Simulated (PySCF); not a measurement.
ClF, charge +1, quartet, at a GFN2-xTB geometry of the parent state (a state made from the parent by changing its charge; the spin is typed, not shown lowest).

PySCF was given this input:
```python
from pyscf import gto, scf

mol = gto.M(
    atom='''
F    -0.000000   -0.000000   -1.046101
Cl    0.000000    0.000000    0.553818
''',
    basis='def2-svp',
    charge=1,
    spin=3,
    verbose=4,
)

mf = scf.UHF(mol)
mf.kernel()
mf.analyze()
```

Task: What does this run give for the HOMO energy, total energy, nuclear repulsion energy, <S^2>?

Result: 
HOMO energy: -20.78 eV
total energy: -558.053433 Ha
nuclear repulsion energy: 50.6051 Eh
<S^2>: 3.769

These values belong to the state on which the SCF converged, which isn't shown to be the lowest.
